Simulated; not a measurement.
This script for the interaction energy of a dimer with the counterpoise correction of H3N, SMILES N with the Python package of the program (0.2.0) holds a mistake.

Script `h3n_dimer.py`:
```python
import dft

FIRST = [
    ("N", (-0.0682, 0.2428, 0.1081)),
    ("H", (0.4919, -0.3005, 0.7534)),
    ("H", (-0.892, -0.3006, -0.1184)),
    ("H", (0.4682, 0.3583, -0.7431)),
]
SECOND = [
    ("N", (-1.0619, -1.6, 2.9024)),
    ("H", (-1.7188, -1.1879, 2.2513)),
    ("H", (-0.1284, -1.3604, 2.5918)),
    ("H", (-1.1581, -2.6062, 2.8411)),
]

def energy(atoms, ghosts=()):
    molecule = dft.Crystal.molecule()
    for symbol, xyz in atoms:
        molecule = molecule.atom(symbol, xyz)
    calc = (
        molecule.calculation()
        .basis(gaussian="cc-pVDZ")
        .correlation("MP2")
        .stress()
    )
    deck = calc.input()
    if ghosts:
        deck = deck.set(dft.key.basis.gaussian.ghost_atoms, [{"symbol": s, "position_ang": list(xyz)} for s, xyz in ghosts])
    return dft.Session.from_dict(deck).plan().execute().report["free_energy_ev"]


def main() -> None:
    both = energy(FIRST + SECOND)
    alone = energy(FIRST) + energy(SECOND)
    ghosted = energy(FIRST, SECOND) + energy(SECOND, FIRST)
    print(f"dimer {both:.6f} eV")
    print(f"interaction, uncorrected   {23.060548 * (both - alone):8.3f} kcal/mol")
    print(f"interaction, counterpoise  {23.060548 * (both - ghosted):8.3f} kcal/mol")
    print(f"basis-set superposition    {23.060548 * (alone - ghosted):8.3f} kcal/mol")


if __name__ == "__main__":
    main()
```

```console
$ python h3n_dimer.py
Traceback (most recent call last):
  File "h3n_dimer.py", line 43, in <module>
    main()
    ~~~~^^
  File "h3n_dimer.py", line 33, in main
    both = energy(FIRST + SECOND)
  File "h3n_dimer.py", line 29, in energy
    return dft.Session.from_dict(deck).plan().execute().report["free_energy_ev"]
           ~~~~~~~~~~~~~~~~~~~~~~~~^^^^^^
dft.RefusalError: invalid value for `basis.gaussian`: such a run doesn't read output.stress; remove what it names
$ echo $?
1
```

Find the fault and give the corrected script.

The fault: a molecule has no stress. The correction:

```diff
--- before
+++ after
@@ -23,3 +23,2 @@
         .correlation("MP2")
-        .stress()
     )
```

With that change:

```console
$ python h3n_dimer.py
dimer -3068.443946 eV
interaction, uncorrected      0.017 kcal/mol
interaction, counterpoise     1.087 kcal/mol
basis-set superposition       1.070 kcal/mol
```

Reading the output:
- Total energies depend on the basis set; only differences at equal settings carry meaning.
- The dimer is a generated trial pose of unrelaxed monomers, not a minimum, so the figure is no binding energy, and the basis set is small.
- Run time: 2 s on 1 thread of Intel(R) Xeon(R) Processor @ 2.30GHz, on a shared host, peak memory 0.18 GiB.
